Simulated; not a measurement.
## SiGeP, sextet: the ladder up to UCCSDT(Q)

Geometry: that of the SiGeP, quartet, kept fixed.

```xyz
3

P     0.0000    0.8810    1.4049
Ge    0.0000    0.1230   -0.9201
Si    0.0000   -1.2898    0.8303
```

Basis cc-pVTZ. Correlated methods freeze the noble-gas cores and the filled d shells of p-block atoms, which leaves 13 electrons in 87 orbitals. Prefix R: restricted or restricted open-shell reference; prefix U: unrestricted. Active spaces: valence = (13e, 12o) chosen from the atoms' valence shells. No spin–orbit coupling is included, and no scalar relativity.

Full CI isn't at hand for all of this; UCCSDT(Q) serves as the reference, and is uncertain by about the last step of the cluster series. The frozen core follows each run's orbitals, which can shift R against U totals by a few meV for light atoms and by up to 0.1 eV past Ca.

The UHF ⟨S²⟩ is 8.798. The T1 diagnostic (RCCSD) is 0.0262 and the largest doubles amplitude (RCCSD) is 0.037. The T1 diagnostic (UCCSD) is 0.0316.

| level | E − E(UCCSDT(Q)) (meV) | share of correlation (%) | wall time |
| --- | --- | --- | --- |
| UHF | 8737 | 3.87 | – |
| UMP2 | 1569 | 82.74 | – |
| UCCSD | 620 | 93.18 | – |
| UCCSD(T) | 97 | 98.94 | 11 s (H100) |
| UCCSDT | 45 | 99.51 | – |

The correlation energy at UCCSDT(Q), counted from RHF, is -9.089 eV. That run took 60 s on 2 threads of AMD EPYC 7R13 with a shared H100 80 GB, shared host.

Run but not shown, since their state or frozen core can't be matched to the reference's or they repeat it: RHF, RMP2, RCCSD, RCCSD(T), BCCD(T), RCCSDT, RCCSDT(Q), CASSCF (valence space), NEVPT2 (valence space).

Times hold each run's SCF and search for its determinant on a shared host, so for small cases they say little of a method's own cost.

Natural occupations of CASSCF (valence space) about the gap: 1.958 1.942 1.013 1.006 1.001 0.999 0.997 0.050 0.038 0.029; effectively unpaired electrons, Σ n²(2−n)², 5.04.
